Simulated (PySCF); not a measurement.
Isomers of C3H5NO. Method: TDDFT CAM-B3LYP/def2-SVPD, vertical, gas phase, core orbitals frozen in the response in PySCF 2.14.0, density-fitted response routines. Geometries: GFN2-xTB; one conformer of each isolated species. Triplets are in the Tamm–Dancoff approximation. 'Strongest' means the level of largest summed f among the lowest 8 singlets; it needn't be the same kind of state in each.

Problem. Rank by computed HOMO–LUMO gap, highest first.
A. acrylamide (`C=CC(N)=O`)
B. 2-oxazoline (`C1=NCCO1`)
C. lactonitrile (`C[C@@H](C#N)O`)
D. N-vinylformamide (`C=CNC=O`)

Solution. C (11.23 eV), B (10.00 eV), A (8.99 eV), D (8.82 eV).

```
      SMILES  gap (eV)  T1 (eV)  HOMO (eV)  strongest (eV)  α (au)      S1 mainly
C[C@H](O)C#N     11.23     6.39     -10.54            8.90    44.8      H→L (68%)
    C1=NCCO1     10.00     4.75      -8.70            6.93    43.2  H-1→L+1 (93%)
   C=CC(N)=O      8.99     3.97      -9.03            6.74    49.3      H→L (94%)
     C=CNC=O      8.82     3.93      -8.29            6.07    52.0    H-1→L (81%)
```

H and L stand for HOMO and LUMO.

- `C[C@H](O)C#N`: Löwdin shares by element: HOMO oxygen 59%, carbon 19% or more, nitrogen 8%; LUMO carbon 28% or more, oxygen 20%, hydrogen 14% or more (atoms not listed hold the other 38%).
- `C1=NCCO1`: Löwdin shares by element: HOMO nitrogen 31%, oxygen 29%, carbon 21% or more (atoms not listed hold the other 18%); LUMO carbon 54%, hydrogen 9% or more (atoms not listed hold the other 37%).
- `C=CC(N)=O`: Löwdin shares by element: HOMO oxygen 71%, carbon 19% or more, nitrogen 6%; LUMO carbon 68%, oxygen 10% (atoms not listed hold the other 21%).
- `C=CNC=O`: Löwdin shares by element: HOMO carbon 51% or more, nitrogen 24%, oxygen 11%; LUMO carbon 61%, oxygen 15% (atoms not listed hold the other 24%).

Timing: 4 timed runs behind this (TDDFT CAM-B3LYP/def2-SVPD; inputs of 10 atoms) needed 9.6 to 20 s of wall time each, on one thread (processor not recorded).
